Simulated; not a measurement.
The N1–H2 bond of NH is stretched (multiplicity 3).


Frozen-core correlation.

Run with an electronic-structure code (Gaussian basis) for Hartree–Fock, density functionals and correlated methods. Each number belongs to the level named beside it.

FIC-MRCISD+Q on CASSCF(6,5)/cc-pVTZ, total energies (hartree):

```csv
R (Å),CASSCF,MRCISD,weight c² of the reference
1.042,-54.999587,-55.134974,0.96081
1.823,-54.917241,-55.038782,0.96101
4.168,-54.897189,-55.010822,0.96412
```

### Question
Add the Davidson correction (E_MRCISD − E_CASSCF)(1 − c²)/c² and give the energies above the first point at the three levels.

### Answer

Corrections (hartree): -0.005522, -0.004932, -0.004229. Above the first point (kcal/mol):
- R = 1.823 Å: CASSCF 51.7, MRCISD 60.4, with the correction 60.7
- R = 4.168 Å: CASSCF 64.3, MRCISD 77.9, with the correction 78.7

The program is an electronic-structure code.
